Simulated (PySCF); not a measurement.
## Computed properties of H3Si, SMILES [SiH3]

H₃Si, SMILES [SiH3] (connectivity only; charge and spin as stated), charge +1, multiplicity 1. Coordinates come from a B3LYP-D3(BJ)/def2-TZVPD optimisation. The spin state was assumed, not searched. The isomer is the one that the SMILES or the coordinates give; other isomers of the formula were not compared. Other conformers were not sampled. All values are computed for the isolated molecule unless a solvent is named; none is compared with measurement here.

**Structure.** The optimised structure has D3h symmetry. All 6 harmonic modes at B3LYP-D3(BJ)/def2-TZVPD (PySCF) are real, so it is a minimum.

**Vibrations.** The strongest infrared lines (harmonic, unscaled, degenerate partners summed) lie at 945 cm⁻¹ (123 km/mol, H 95 %), 840 cm⁻¹ (67 km/mol, H 90 %, Si 10 %). The softest mode is at 840 cm⁻¹ and the zero-point energy is 13.9 kcal/mol.

**Electronic structure.** PBE0/def2-TZVPD (PySCF) places the frontier levels at -17.72 and -10.23 eV, a gap of 7.49 eV and a mean polarisability of 20.3 bohr³. PBE/def2-TZVPD (PySCF) at the same geometry gives -16.34 and -11.26 eV, so its gap is 2.41 eV narrower. An orbital gap is neither the optical nor the fundamental gap.

**Excitations.** TDA-PBE0/def2-TZVPD (PySCF) has S1 at 5.63 eV (220 nm, f = 0.000, dark); the most intense of the 10 singlets computed lies at 12.26 eV (f = 1.69). Strengths of degenerate partners are summed. T1 (TDA) is at 4.87 eV, 0.76 eV under S1. TDA-PBE/def2-TZVPD (PySCF) puts S1 at 5.29 eV. No vertical singlet excitation falls in the visible range (under 3.1 eV).

**NMR.** GIAO shifts at PBE0/pcSseg-2 (PySCF) (non-relativistic, atoms alike by connectivity averaged): ¹H at 8.4 ppm against TMS; ²⁹Si at 352.9 ppm against TMS.

**Solvation.** SMD-ωB97X/6-31G* (PySCF) gives -66.1 kcal/mol in water, -53.0 kcal/mol in diethylether, -65.5 kcal/mol in acetone (1 M in both phases, gas-phase geometry); of these continuum solvents water stabilises the cation most. Bare SiH₃⁺ is a strong Lewis acid that would bind a solvent molecule through its oxygen. The continuum leaves this bond out, so the values don't describe the real ion in these solvents.
